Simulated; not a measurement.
System: N2O (charge -1, doublet). 
Geometry from a B3LYP-D3(BJ)/def2-TZVP optimisation:
```xyz
3

N     -0.0270     0.1527    -1.1784
N      0.0610    -0.3325    -0.0951
O     -0.0297     0.1572     1.1143
```
Charge -1, spin multiplicity 2.

Total electronic energies in hartree. Valence correlation only, unless marked. Open shells are spin-unrestricted. No spin-orbit coupling. Non-relativistic. Basis-set limits of correlation are two-point, X^-3; Hartree-Fock from the larger set. The bracket is a focal-point correction in the basis named.

| level | program | energy (Eh) |
|---|---|---|
| revPBE-D3(BJ)/def2-TZVPD | unnamed code + dftd3 | -184.70786 |
| HSE06-D4/def2-TZVPD | unnamed code + dftd4 | -184.52905 |
| CAM-B3LYP-D4/def2-TZVPD | unnamed code + dftd4 | -184.67396 |
| LC-wPBE-D4/def2-TZVPD | unnamed code + dftd4 | -184.61758 |
| B2GP-PLYP/def2-TZVPD | unnamed code | -184.57669 |
| RI-MP2/CBS(aug-cc-pVTZ,aug-cc-pVQZ) | unnamed code | -184.4480 |
| SCS-MP2/STO-3G | unnamed code | -181.17562 |
| CCSD(T) with core electrons/cc-pwCVTZ | unnamed code | -184.54021 |
| RI-MP2/CBS(aug-cc-pVTZ,aug-cc-pVQZ)+[CCSD(T)-MP2]/aug-cc-pVTZ | unnamed code | -184.4897 |

Totals of different functionals don't rank their quality; only differences between species are comparable.
